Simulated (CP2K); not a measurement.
# Cl2 (chlorine): PM6

What is the energy difference between two shapes of Cl2 (chlorine) at PM6? Input form: an ASE script.

The results are computed with CP2K 2026.2.

2 further runs of the same task are left out: 1 that didn't finish, 1 set aside as unsound or not needed.

### 1 The system as given

The species is Cl2 (2 atoms), meant as a singlet with charge 0. SMILES: `ClCl`. The shape is that of a GFN2-xTB optimisation.

Bond lengths: Cl1–Cl2 2.016 Å.

### 2 Energy and forces at PM6

The input, calc.py:

```python
import numpy as np
from ase import Atoms
from ase.calculators.cp2k import CP2K

atoms = Atoms(['Cl', 'Cl'],
              positions=[(0.859850, -0.286310, 0.440860),
                         (-0.859850, 0.286310, -0.440860)])
atoms.set_cell([11.7, 10.6, 10.9])
atoms.center()
inp = """
&FORCE_EVAL
  METHOD QS
  &DFT
    CHARGE 0
    MULTIPLICITY 1
    &QS
      METHOD PM6
      EPS_DEFAULT 1.0E-10
      &SE
        &COULOMB
          CUTOFF [angstrom] 50
          RC_RANGE [angstrom] 0
        &END COULOMB
        &EXCHANGE
          CUTOFF [angstrom] 50
          RC_RANGE [angstrom] 0
        &END EXCHANGE
      &END SE
    &END QS
    &POISSON
      PERIODIC NONE
      POISSON_SOLVER ANALYTIC
    &END POISSON
    &SCF
      SCF_GUESS ATOMIC
      EPS_SCF 1.0E-07
      MAX_SCF 150
      ADDED_MOS 8
      &DIAGONALIZATION
        ALGORITHM STANDARD
      &END DIAGONALIZATION
      &MIXING
        METHOD DIRECT_P_MIXING
        ALPHA 0.4
      &END MIXING
    &END SCF
    &PRINT
      &MOMENTS
        PERIODIC F
        REFERENCE COM
        MAX_MOMENT 1
      &END MOMENTS
      &MO ON
        ENERGIES T
        OCCUPATION_NUMBERS T
        NDIGITS 6
        &EACH
          QS_SCF 0
        &END EACH
        ADD_LAST NUMERIC
      &END MO
      &HIRSHFELD OFF
      &END HIRSHFELD
    &END PRINT
  &END DFT
  &SUBSYS
  &END SUBSYS
&END FORCE_EVAL
"""
cp2k = CP2K(command="cp2k.psmp -s", label="molecule", inp=inp, basis_set=None, basis_set_file=None, potential_file=None, pseudo_potential=None, xc=None, cutoff=None, max_scf=None, charge=None, uks=False,
            force_eval_method=None, print_level="LOW", poisson_solver=None, stress_tensor=False)
atoms.calc = cp2k
print("E / eV:", round(atoms.get_potential_energy(), 6))
forces = atoms.get_forces()
print(np.array2string(forces, precision=5, suppress_small=True))
print("largest force / (eV/A): %.4f" % np.linalg.norm(forces, axis=1).max())
```

Run with:

```bash
$ OMP_NUM_THREADS=1 python calc.py
```

What it wrote:

```text
E / eV: -508.337979
[[-0.6116   0.20365 -0.31358]
 [ 0.6116  -0.20365  0.31358]]
largest force / (eV/A): 0.7168
```

molecule.out:

```text
CP2K| version string:                                       CP2K version 2026.2
 CP2K| Input file name                                              molecule.inp

[... 16 lines left out ...]
 *** WARNING in qs_kind_types.F:2264 :: Information provided in the input ***
[... 69 lines left out ...]
  *** SCF run converged in    11 steps ***
[... 9 lines left out ...]
  Heat of formation [kcal/mol]:                                -0.11475807010866
[... 14 lines left out ...]
 SE_DIPOLE| Moment [a.u.]           0.00000000      -0.00000000       0.00000000
[... 1 line left out ...]
 SE_DIPOLE| Derivative [a.u.]       0.00000000       0.00000000       0.00000000
[... 27 lines left out ...]
 -------------------------------------------------------------------------------
```

Wall time 0.87 s (1 thread of Arm Neoverse V1, shared host).

### 3 The distorted shape

The input, job.py:

```python
import numpy as np
from ase import Atoms
from ase.calculators.cp2k import CP2K

atoms = Atoms(['Cl', 'Cl'],
              positions=[(0.848746, -0.268653, 0.417192),
                         (-0.866213, 0.305489, -0.475599)])
atoms.set_cell([11.7, 10.6, 10.9])
atoms.center()
inp = """
&FORCE_EVAL
 METHOD Quickstep
 &DFT
  CHARGE 0
  MULTIPLICITY 1
  &QS
   METHOD PM6
   EPS_DEFAULT 1.0E-10
   &SE
    &COULOMB
     CUTOFF [angstrom] 50
     RC_RANGE [angstrom] 0
    &END COULOMB
    &EXCHANGE
     CUTOFF [angstrom] 50
     RC_RANGE [angstrom] 0
    &END EXCHANGE
   &END SE
  &END QS
  &POISSON
   PERIODIC NONE
   POISSON_SOLVER ANALYTIC
  &END POISSON
  &SCF
   SCF_GUESS ATOMIC
   EPS_SCF 1.0E-07
   MAX_SCF 150
   ADDED_MOS 8
   &DIAGONALIZATION
    ALGORITHM STANDARD
   &END DIAGONALIZATION
   &MIXING
    METHOD DIRECT_P_MIXING
    ALPHA 0.4
   &END MIXING
  &END SCF
  &PRINT
   &MOMENTS
    PERIODIC F
    REFERENCE COM
    MAX_MOMENT 1
   &END MOMENTS
   &MO ON
    ENERGIES T
    OCCUPATION_NUMBERS T
    NDIGITS 6
    &EACH
     QS_SCF 0
    &END EACH
    ADD_LAST NUMERIC
   &END MO
   &HIRSHFELD OFF
   &END HIRSHFELD
  &END PRINT
 &END DFT
 &SUBSYS
 &END SUBSYS
&END FORCE_EVAL
"""
calc = CP2K(command="cp2k.psmp -s", label="molecule", inp=inp, basis_set=None, basis_set_file=None, potential_file=None, pseudo_potential=None, xc=None, cutoff=None, max_scf=None, charge=None, uks=False,
            force_eval_method=None, print_level="LOW", poisson_solver=None, stress_tensor=False)
atoms.calc = calc
print("E / eV:", round(atoms.get_potential_energy(), 6))
forces = atoms.get_forces()
print(np.array2string(forces, precision=5, suppress_small=True))
print("largest force / (eV/A): %.4f" % np.linalg.norm(forces, axis=1).max())
```

Run with:

```bash
$ OMP_NUM_THREADS=1 python job.py
```

What it wrote:

```text
E / eV: -508.337056
[[-0.62956  0.21077 -0.32774]
 [ 0.62956 -0.21077  0.32774]]
largest force / (eV/A): 0.7404
```

molecule.out:

```text
CP2K| version string:                                       CP2K version 2026.2
 CP2K| Input file name                                              molecule.inp

[... 16 lines left out ...]
 *** WARNING in qs_kind_types.F:2264 :: Information provided in the input ***
[... 69 lines left out ...]
  *** SCF run converged in    11 steps ***
[... 9 lines left out ...]
  Heat of formation [kcal/mol]:                                -0.09347704753522
[... 14 lines left out ...]
 SE_DIPOLE| Moment [a.u.]          -0.00000000       0.00000000      -0.00000000
[... 1 line left out ...]
 SE_DIPOLE| Derivative [a.u.]       0.00000000       0.00000000       0.00000000
[... 27 lines left out ...]
 -------------------------------------------------------------------------------
```

Run time: 0.87 s. Hardware: 1 thread of Arm Neoverse V1, shared host.

### 4 What came out

Level: PM6.

```
                              quantity          value
             first shape: total energy   -18.68108 Eh
            first shape: dipole moment         0.00 D
              first shape: HOMO energy      -10.95 eV
              first shape: LUMO energy       -2.28 eV
            first shape: HOMO–LUMO gap        8.67 eV
        first shape: heat of formation  -0.1 kcal/mol
         distorted shape: total energy   -18.68104 Eh
        distorted shape: dipole moment         0.00 D
          distorted shape: HOMO energy      -10.95 eV
          distorted shape: LUMO energy       -2.29 eV
        distorted shape: HOMO–LUMO gap        8.66 eV
    distorted shape: heat of formation  -0.1 kcal/mol
energy change with the atoms displaced       0.001 eV
```

The first shape isn't relaxed at this level, so the change isn't measured from a minimum.
